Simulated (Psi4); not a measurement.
# CH5FSi (SMILES C[SiH2]F): M06-L/6-311+G(d,p)

Aim: the vertical electron affinity of CH5FSi at M06-L/6-311+G**, from 2 runs. 

Program for the calculation: Psi4 1.11.

1 further run of the same task is left out (it didn't finish).

## (1) The system as given

CH5FSi: 8 atoms, total charge 0, spin state singlet. SMILES: `C[SiH2]F`. The shape is that of a PBE0-D4/def2-TZVP optimisation.

Bond lengths: C1–Si2 1.853 Å, Si2–F3 1.604 Å, C1–H4 1.092 Å, C1–H5 1.094 Å, C1–H6 1.092 Å, Si2–H7 1.485 Å, Si2–H8 1.485 Å. Some angles: C1–Si2–F3 109.4°, C1–Si2–H7 111.5°, C1–Si2–H8 111.5°, F3–Si2–H7 107.3°, F3–Si2–H8 107.3°, Si2–C1–H4 111.0°, Si2–C1–H5 110.1°, Si2–C1–H6 111.1°, H7–Si2–H8 109.7°, H4–C1–H5 108.1°.

## (2) Energy and forces at M06-L/6-311+G(d,p)

Contents of input.in:

```
memory 1600 MB

molecule geom {
  0 1
  C
  Si 1 R2
  F 2 R3 1 A3
  H 1 R4 2 A4 3 D4
  H 1 R5 4 A5 2 D5
  H 1 R6 4 A6 5 D6
  H 2 R7 3 A7 1 D7
  H 2 R8 7 A8 3 D8

  R2 = 1.853332
  R3 = 1.604318
  A3 = 109.35404
  R4 = 1.092336
  A4 = 111.03954
  D4 = 60.14299
  R5 = 1.093703
  A5 = 108.09061
  D5 = -120.80531
  R6 = 1.092375
  A6 = 108.39584
  D6 = -116.93274
  R7 = 1.484848
  A7 = 107.27991
  D7 = -121.11481
  R8 = 1.484845
  A8 = 109.70248
  D8 = 116.21273
  symmetry c1
  no_reorient
  no_com
}

set globals {
  basis 6-311+G**
  puream true
  e_convergence 1e-09
  d_convergence 1e-08
  scf_type pk
  dft_radial_points 99
  dft_spherical_points 590
}

e_tot, wfn = gradient("m06-l", return_wfn=True)
print_variables()
```

Started as:

```sh
psi4 -n 1 input.in input.out
```

input.out:

```text
[...]
  Running in c1 symmetry.
[...]
  Nuclear repulsion =  115.959122124833655
[...]
  Multiplicity = 1
[...]
  Nalpha       = 17
  Nbeta        = 17
[...]
    Number of basis functions: 104
[...]
   @RKS iter   1:  -430.20731360955159   -2.88810e-01   8.34110e-03 DIIS/ADIIS
[...]
   @RKS iter  11:  -430.54231666588117   -4.66116e-11   8.01408e-09 DIIS
[...]
    Orbital Energies [Eh]
    ---------------------
    Doubly Occupied:
       1A    -65.857411     2A    -24.483819     3A    -10.047040
       4A     -5.270513     5A     -3.583063     6A     -3.578452
       7A     -3.577814     8A     -1.162549     9A     -0.682421
      10A     -0.505770    11A     -0.415562    12A     -0.406601
      13A     -0.392531    14A     -0.378297    15A     -0.375317
      16A     -0.305255    17A     -0.301214
[...]
  @RKS Final Energy:  -430.54231666588117
   => Energetics <=
    Nuclear Repulsion Energy =            115.9591221248336552
    One-Electron Energy =                -825.5888439750081034
    Two-Electron Energy =                 317.8582483057143691
    DFT Exchange-Correlation Energy =     -38.7708431214211231
    Empirical Dispersion Energy =           0.0000000000000000
    VV10 Nonlocal Energy =                  0.0000000000000000
    Total Energy =                       -430.5423166658811738
[...]
 Multipole Moments:
 ------------------------------------------------------------------------------------
     Multipole            Electronic (a.u.)      Nuclear  (a.u.)        Total (a.u.)
 ------------------------------------------------------------------------------------
 L = 1.  Multiply by 2.5417464519 to convert [e a0] to [Debye]
 Dipole X            :          0.0009322           -0.0007644            0.0001678
 Dipole Y            :         -3.7533629            4.2930627            0.5396997
 Dipole Z            :          4.2171553           -4.7318495           -0.5146942
 Magnitude           :                                                    0.7457788
[...]
  -Total Gradient:
     Atom            X                  Y                   Z
    ------   -----------------  -----------------  -----------------
       1       -0.000035819230     0.000270544990    -0.001953866521
       2        0.000022074625    -0.017405854898     0.002216728763
       3       -0.000012814079     0.013948845280    -0.004744991865
       4       -0.000562169848    -0.000311109823     0.000763409837
       5       -0.000004990882     0.000666271517     0.000740808106
       6        0.000597653368    -0.000310735980     0.000747143166
       7        0.002415744801     0.001644070881     0.001116845388
       8       -0.002416243595     0.001642117134     0.001104973852
[...]
```

Run time: 30 s. Hardware: 1 thread of Intel Xeon 6975P-C (Granite Rapids), shared host; peak memory 0.7 GiB.

## (3) The doublet anion at the same level

Contents of input.inp:

```
memory 1600 MB

molecule m {
  -1 2
  C     -0.521400     0.700300    -0.437000
  Si     0.448400    -0.642000     0.395200
  F      1.946500    -0.649600    -0.178800
  H     -0.562400     0.542500    -1.517100
  H     -1.546700     0.713200    -0.056500
  H     -0.077200     1.680300    -0.248400
  H      0.538700    -0.420800     1.860700
  H     -0.133700    -1.981200     0.126000
  symmetry c1
}

set {
  basis 6-311+G**
  reference uks
  puream true
  e_convergence 1e-09
  d_convergence 1e-08
  scf_type pk
  dft_radial_points 99
  dft_spherical_points 590
  maxiter 200
}

energy_value, wavefunction = gradient('m06-l', return_wfn=True)
oeprop(wavefunction, 'QUADRUPOLE', 'MAYER_INDICES', 'MULLIKEN_CHARGES', title='M06-L')
```

Started as:

```sh
psi4 -i input.inp -o input.out -n 1
```

input.out, cut to the lines that bear on the results:

```text
[...]
  Running in c1 symmetry.
[...]
  Nuclear repulsion =  115.959115419017664
[...]
  Multiplicity = 2
[...]
  Nalpha       = 18
  Nbeta        = 17
[...]
    Number of basis functions: 104
[...]
   @UKS iter   1:  -429.97725870919328   -5.87535e-02   9.32597e-03 ADIIS/DIIS
[...]
   @UKS iter  20:  -430.48838597099655   -1.22782e-11   8.59924e-09 DIIS
[...]
   @S^2 Observed:                7.513354086E-01
[...]
  @UKS Final Energy:  -430.48838597099655
   => Energetics <=
    Nuclear Repulsion Energy =            115.9591154190176638
    One-Electron Energy =                -830.4934776038269320
    Two-Electron Energy =                 322.9022698855218323
    DFT Exchange-Correlation Energy =     -38.8562936717090750
    Empirical Dispersion Energy =           0.0000000000000000
    VV10 Nonlocal Energy =                  0.0000000000000000
    Total Energy =                       -430.4883859709965463
[...]
  -Total Gradient:
     Atom            X                  Y                   Z
    ------   -----------------  -----------------  -----------------
       1       -0.003968860129     0.005609603431    -0.003548156993
       2        0.037381214110    -0.001145438460    -0.013425500874
       3       -0.025948665741    -0.000757588498     0.010720695632
       4        0.001720501475     0.000133103110     0.003411346756
       5       -0.003007549495    -0.000804074641     0.001855670541
       6        0.000091999995    -0.003665959984    -0.000870468482
       7       -0.002751257277     0.001387033208     0.002196011552
       8       -0.003696873375    -0.000787796523    -0.000237015094
[...]
 Multipole Moments:
 ------------------------------------------------------------------------------------
     Multipole            Electronic (a.u.)      Nuclear  (a.u.)        Total (a.u.)
[...]
  Mulliken Charges: (a.u.)
   Center  Symbol    Alpha    Beta     Spin     Total
       1     C     2.11656  3.29320 -1.17663  0.59024
       2    SI     8.87883  6.57395  2.30488 -1.45277
       3     F     4.66015  4.65583  0.00432 -0.31598
       4     H     0.46074  0.44460  0.01614  0.09467
       5     H     0.32095  0.42061 -0.09966  0.25844
       6     H     0.46049  0.44453  0.01595  0.09498
       7     H     0.55116  0.58365 -0.03249 -0.13481
       8     H     0.55113  0.58363 -0.03251 -0.13476
   Total alpha = 18.00000, Total beta = 17.00000, Total charge = -1.00000
[...]
```

It took 67 s on 1 thread of Intel Xeon 6975P-C (Granite Rapids), shared host; peak memory 0.71 GiB.

## (4) Summary of results

Level: M06-L/6-311+G**.

```
                                         quantity          value
                     singlet CH5FSi: total energy  -430.54232 Eh
                    singlet CH5FSi: dipole moment         1.90 D
                      singlet CH5FSi: HOMO energy       -8.20 eV
                      singlet CH5FSi: LUMO energy       -0.05 eV
                    singlet CH5FSi: HOMO–LUMO gap        8.15 eV
         singlet CH5FSi: largest force on an atom     0.902 eV/Å
                      doublet anion: total energy  -430.48839 Eh
doublet anion: HOMO energy (highest over α and β)        2.58 eV
 doublet anion: LUMO energy (lowest over α and β)        3.30 eV
                              doublet anion: ⟨S²⟩          0.751
          doublet anion: largest force on an atom     2.043 eV/Å
vertical electron affinity (to the doublet anion)      -1.468 eV
```

**Reading.** The anion lies 1.47 eV (34 kcal/mol) above the neutral: the electron isn't bound at this level, and such a value depends on the basis. The largest force (singlet CH5FSi) is 0.90 eV/Å: the shape isn't a stationary point for this species at this level. The HOMO (doublet anion) lies at positive energy, 2.58 eV, as semi-local functionals often give for anions; only total energies tell whether the electron is bound.
